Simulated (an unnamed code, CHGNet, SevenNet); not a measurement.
**Lattice parameter a of LiTaO3 (R3c, No. 161) at several levels of theory**

No measured value is used here.

| level (code) | value (Å) |
|---|---|
| CHGNet 0.3.0 | 5.210 |
| SevenNet-0 | 5.201 |
| SevenNet-l3i5 | 5.209 |
| LDA (unnamed code) | ___ |
| PBE (unnamed code) | ___ |
| PBEsol (unnamed code) | 5.139 |
| PBE-D3(BJ) (unnamed code) | 5.139 |
| HSE06 (unnamed code) | 5.139 |

### Question
What belongs in the gaps?

### Answer

- LDA (unnamed code), value (Å): 5.073
- PBE (unnamed code), value (Å): 5.191

Density-functional levels without +SOC have no spin–orbit coupling. Cutoffs and k meshes differ between the levels. The unnamed code's density-functional and Hartree–Fock values are scalar-relativistic unless marked +SOC, with PAW data made under PBE.

Machine-learned potentials (CHGNet 0.3.0, SevenNet-0, SevenNet-l3i5) are trained on DFT data: a solid inside that data is no test of them.
